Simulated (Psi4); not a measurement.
**BNH4S (SMILES NBS) at SCAN/def2-SVP (density fitting with cc-pvtz-jkfit, sweep point 4)**

Aim: the vertical singlet–triplet gap of BNH4S at SCAN/def2-SVP (density fitting with cc-pvtz-jkfit, sweep point 4), from 2 runs. 

The results are computed with Psi4 1.11.

4 further runs of the same task are left out: 4 that didn't finish.

## (1) The system as given

BNH4S has 7 atoms, charge 0, and is taken as a singlet. SMILES: `NBS`. The coordinates come from a PBE0-D4/def2-TZVP relaxation. This is one conformer, not always the lowest.

Bond lengths: N1–B2 1.391 Å, B2–S3 1.816 Å, N1–H4 1.006 Å, N1–H5 1.004 Å, B2–H6 1.194 Å, S3–H7 1.339 Å. Angles: N1–B2–S3 120.0°, N1–B2–H6 119.9°, S3–B2–H6 120.1°, B2–N1–H4 124.2°, B2–N1–H5 121.9°, B2–S3–H7 96.3°, H4–N1–H5 113.8°.

## (2) The energy at SCAN/def2-SVP (density fitting with cc-pvtz-jkfit, sweep point 4)

Contents of input.inp:

```
memory 1600 mb

molecule geom {
  0 1
  N     -0.919200     0.393200    -0.612100
  B      0.157000     0.144300     0.234100
  S      1.088800    -1.407600     0.086000
  H     -1.235600    -0.240300    -1.326500
  H     -1.454400     1.241200    -0.555600
  H      0.466100     0.952200     1.056600
  H      1.958600    -1.151000     1.071800
  units angstrom
  symmetry c1
}

set {
  puream               true
  scf_type             df
  dft_radial_points    99
  dft_spherical_points 590
  df_basis_scf         cc-pvtz-jkfit
}

e, wfn = energy('scan/def2-SVP', return_wfn=True)
```

Command:

```
$ psi4 -n 1 input.inp input.out
```

input.out, cut to the lines that bear on the results:

```text
[...]
  Running in c1 symmetry.
[...]
  Nuclear repulsion =   89.580008286477721
[...]
  Multiplicity = 1
[...]
  Nalpha       = 16
  Nbeta        = 16
[...]
    Number of basis functions: 66
[...]
   @DF-RKS iter   1:  -479.77427496715791   -1.03802e-01   1.19211e-02 DIIS/ADIIS
[...]
   @DF-RKS iter   9:  -480.07581888856379   -3.40121e-08   3.69574e-07 DIIS
[...]
    Orbital Energies [Eh]
    ---------------------
    Doubly Occupied:
       1A    -88.490987     2A    -14.168474     3A     -7.844490
       4A     -6.643482     5A     -5.794916     6A     -5.790547
       7A     -5.787185     8A     -0.828988     9A     -0.686633
      10A     -0.487093    11A     -0.483590    12A     -0.371234
      13A     -0.363093    14A     -0.289596    15A     -0.276714
      16A     -0.222161
[...]
  @DF-RKS Final Energy:  -480.07581888856379
   => Energetics <=
    Nuclear Repulsion Energy =             89.5800082864777210
    One-Electron Energy =                -837.8100986741255838
    Two-Electron Energy =                 306.3315360845101623
    DFT Exchange-Correlation Energy =     -38.1772645854261441
    Empirical Dispersion Energy =           0.0000000000000000
    VV10 Nonlocal Energy =                  0.0000000000000000
    Total Energy =                       -480.0758188885637878
[...]
 Multipole Moments:
 ------------------------------------------------------------------------------------
     Multipole            Electronic (a.u.)      Nuclear  (a.u.)        Total (a.u.)
 ------------------------------------------------------------------------------------
 L = 1.  Multiply by 2.5417464519 to convert [e a0] to [Debye]
 Dipole X            :          0.9450033           -1.4484414           -0.5034381
 Dipole Y            :         -1.8487362            2.2905783            0.4418421
 Dipole Z            :         -0.3314016            0.1501570           -0.1812446
 Magnitude           :                                                    0.6939193
[...]
```

Run time: 13 s. Hardware: 1 thread of Intel Xeon 6975P-C (Granite Rapids), shared host; peak memory 1 GiB.

## (3) The triplet at the same level

Contents of bh4ns.in:

```
memory 1.6 GB

molecule {
  0 3
  N     -0.919200     0.393200    -0.612100
  B      0.157000     0.144300     0.234100
  S      1.088800    -1.407600     0.086000
  H     -1.235600    -0.240300    -1.326500
  H     -1.454400     1.241200    -0.555600
  H      0.466100     0.952200     1.056600
  H      1.958600    -1.151000     1.071800
  symmetry c1
}

set globals {
  basis def2-SVP
  reference uks
  puream true
  scf_type df
  dft_radial_points 99
  dft_spherical_points 590
  df_basis_scf cc-pvtz-jkfit
  maxiter 150
}

energy_value, wavefunction = energy("scan", return_wfn=True)
```

Command:

```
$ psi4 -i bh4ns.in -o bh4ns.out -n 1
```

bh4ns.out, cut to the lines that bear on the results:

```text
[...]
  Running in c1 symmetry.
[...]
  Nuclear repulsion =   89.580008286477721
[...]
  Multiplicity = 3
[...]
  Nalpha       = 17
  Nbeta        = 15
[...]
    Number of basis functions: 66
[...]
   @DF-UKS iter   1:  -479.43642740772680    2.34046e-01   1.33365e-02 DIIS/ADIIS
[...]
   @DF-UKS iter  14:  -479.87241740722231   -3.79447e-09   2.19617e-07 DIIS
[...]
   @S^2 Observed:                2.009228360E+00
[...]
    Orbital Energies [Eh]
    ---------------------
    Alpha Occupied:
       1A    -88.542918     2A    -14.212866     3A     -7.892985
       4A     -6.579161     5A     -5.843438     6A     -5.841757
       7A     -5.836329     8A     -0.866452     9A     -0.724268
      10A     -0.511272    11A     -0.500201    12A     -0.398018
      13A     -0.357950    14A     -0.341458    15A     -0.283718
      16A     -0.269233    17A     -0.027939
    Alpha Virtual:
      18A      0.005104    19A      0.061339    20A      0.095513
      21A      0.126847    22A      0.181270    23A      0.212628
      24A      0.244886    25A      0.299310    26A      0.311647
[...]
  @DF-UKS Final Energy:  -479.87241740722231
   => Energetics <=
    Nuclear Repulsion Energy =             89.5800082864777210
    One-Electron Energy =                -836.9740149178559250
    Two-Electron Energy =                 305.6762114727084167
    DFT Exchange-Correlation Energy =     -38.1546222485524780
    Empirical Dispersion Energy =           0.0000000000000000
    VV10 Nonlocal Energy =                  0.0000000000000000
    Total Energy =                       -479.8724174072223150
[...]
 Multipole Moments:
 ------------------------------------------------------------------------------------
     Multipole            Electronic (a.u.)      Nuclear  (a.u.)        Total (a.u.)
 ------------------------------------------------------------------------------------
 L = 1.  Multiply by 2.5417464519 to convert [e a0] to [Debye]
 Dipole X            :          0.9073691           -1.4484414           -0.5410723
 Dipole Y            :         -2.5265039            2.2905783           -0.2359257
 Dipole Z            :         -0.8134543            0.1501570           -0.6632973
 Magnitude           :                                                    0.8879096
[...]
```

Run time: 26 s. Hardware: 1 thread of Intel Xeon 6975P-C (Granite Rapids), shared host; peak memory 1 GiB.

## (4) Outcome

At SCAN/def2-SVP (density fitting with cc-pvtz-jkfit, sweep point 4):

| quantity | value |
| --- | --- |
| singlet: total energy | -480.07582 Eh |
| singlet: dipole moment | 1.76 D |
| singlet: HOMO energy | -6.05 eV |
| singlet: LUMO energy | 0.18 eV |
| singlet: HOMO–LUMO gap | 6.22 eV |
| triplet: total energy | -479.87242 Eh |
| triplet: dipole moment | 2.26 D |
| triplet: HOMO energy (highest over α and β) | -0.76 eV |
| triplet: ⟨S²⟩ | 2.009 |
| vertical energy of the triplet above the singlet | 5.535 eV |

**Reading.** At this shape the triplet lies 5.53 eV (534 kJ/mol) above the singlet.
